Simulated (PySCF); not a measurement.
Simulated C 1s region for `C#CC(=O)OC`, binding energy against the vacuum level.

Every computed line was given a Gaussian of 0.5 eV full width at half maximum and an area set by the number of equivalent atoms; the highest printed point is 100. Method used: PySCF, delta-SCF UKS SCAN, pcX-2 on the ionised atom, pcseg-1 elsewhere, spin-free X2C.

(binding energy (eV), intensity): (290.5, 0), (290.6, 2), (290.7, 5), (290.8, 14), (290.9, 30), (291.0, 52), (291.1, 76), (291.2, 94), (291.3, 100), (291.4, 92), (291.5, 72), (291.6, 48), (291.7, 27), (291.8, 12), (291.9, 5), (292.0, 1), (292.1, 1), (292.2, 1), (292.3, 4), (292.4, 11), (292.5, 23), (292.6, 39), (292.7, 54), (292.8, 59), (292.9, 52), (293.0, 37), (293.1, 21), (293.2, 10), (293.3, 3), (293.4, 1), (293.5, 0), (293.6, 0), (293.7, 0), (293.8, 0), (293.9, 0), (294.0, 0), (294.1, 0), (294.2, 0), (294.3, 0), (294.4, 0), (294.5, 0), (294.6, 0), (294.7, 1), (294.8, 2), (294.9, 7), (295.0, 17), (295.1, 32), (295.2, 48), (295.3, 58), (295.4, 57), (295.5, 44), (295.6, 28), (295.7, 14), (295.8, 6), (295.9, 2), (296.0, 0)

**Question.** Count the maxima, the lines and the sites behind this envelope.

**Answer.** The curve has 3 maxima (at 291.3, 292.8 and 295.3 eV). Under it lie 4 lines from 4 inequivalent carbon sites. At this width some lines have no maximum of their own.

**Question.** Decompose the envelope and assign each component. Numbering: `[CH:1]#[C:2][C:3](=[O:4])[O:5][CH3:6]`.

**Answer.** 
| position (eV) | relative area | line | atoms | environment |
| --- | --- | --- | --- | --- |
| 291.17 | 1 | C 1s | C1 | terminal alkyne carbon |
| 291.42 | 1 | C 1s | C2 | alkyne carbon |
| 292.79 | 1 | C 1s | C6 | methoxy carbon |
| 295.34 | 1 | C 1s | C3 | ester carbonyl carbon |

**Question.** What are the centre and the root-mean-square width of the whole band?

**Answer.** The area-weighted mean of the lines is 292.68 eV. Their own spread about it is 1.66 eV (rms) and each Gaussian has σ = 0.5/2.355 = 0.21 eV; the variances add, which gives 1.67 eV.

Lowest listed C 1s: C1, bonded to C (triple bond) and H. Highest, 4.17 eV above it: C3, bonded to O (double bond), O and C. Summing the Pauling electronegativity differences to the bonded atoms, each weighted by its formal bond order, gives -0.35 for the lowest site and +2.67 for the highest; no listed site has a larger sum than the highest.

The curve has no shake-up lines and no vibrational structure. Spin contamination (⟨S²⟩ against 0.75 for a pure doublet) is marked for C 1s of C2 (0.86), which makes this value less certain. One conformer (not necessarily the lowest) at the GFN2-xTB geometry, without solvent, vibrations or thermal averaging.

Conformer computed: `[CH:1]#[C:2][C:3](=[O:4])[O:5][CH3:6]`: C2–C3–O5–C6 180°.

The PySCF run behind this (10 atoms in its input) took 36 s (wall time) on one thread (processor not recorded).
